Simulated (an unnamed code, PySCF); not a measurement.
Species: 1,1-difluoro-2-methoxyethene, C3H4F2O (charge 0, singlet). SMILES: COC=C(F)F
Geometry from a B3LYP-D3(BJ)/def2-TZVP (unnamed code) optimisation:
```xyz
10

C     -2.4944    -0.2439     0.1790
O     -1.1691    -0.7638     0.1550
C     -0.2214     0.1246     0.5586
C      0.9386     0.2293    -0.0701
F      1.2879    -0.4428    -1.1516
F      1.9273     1.0095     0.3475
H     -3.1549    -1.0650    -0.0892
H     -2.6082     0.5716    -0.5409
H     -2.7530     0.1190     1.1795
H     -0.4053     0.7244     1.4430
```
Charge 0, spin multiplicity 1.


Wanted: enthalpy of formation at 298 K (from the atomisation energy, B3LYP-D3(BJ)/def2-TZVP harmonic zero-point and thermal terms from PySCF, and the atoms' enthalpies of formation in the G2/97 table; no spin-orbit terms, and no core term in the frozen-core levels), in eV. Cores are frozen in the correlated levels unless marked. UHF or UKS for open shells. No spin-orbit coupling. Non-relativistic. The coupled-cluster limit lacks core correlation, which all-electron functionals hold. CBS marks a two-point X^-3 extrapolation of the correlation energy; Hartree-Fock from the larger set. The bracket is a focal-point correction in the basis named.

```json
[
 {"level": "HF/STO-3G", "program": "unnamed code", "enthalpy of formation at 298 K (eV)": "5.13"},
 {"level": "HF/cc-pVQZ", "program": "unnamed code", "enthalpy of formation at 298 K (eV)": "7.99"},
 {"level": "r2SCANh-D4/def2-TZVPD", "program": "unnamed code + dftd4", "enthalpy of formation at 298 K (eV)": "-4.61"},
 {"level": "MP2/aug-cc-pVDZ", "program": "unnamed code", "enthalpy of formation at 298 K (eV)": "-3.10"}
]
```

Problem. Estimate the value at RI-MP2/CBS(cc-pVTZ,cc-pVQZ)+[CCSD(T)-MP2]/cc-pVTZ as computed with the unnamed code.

Solution. -4.78 eV
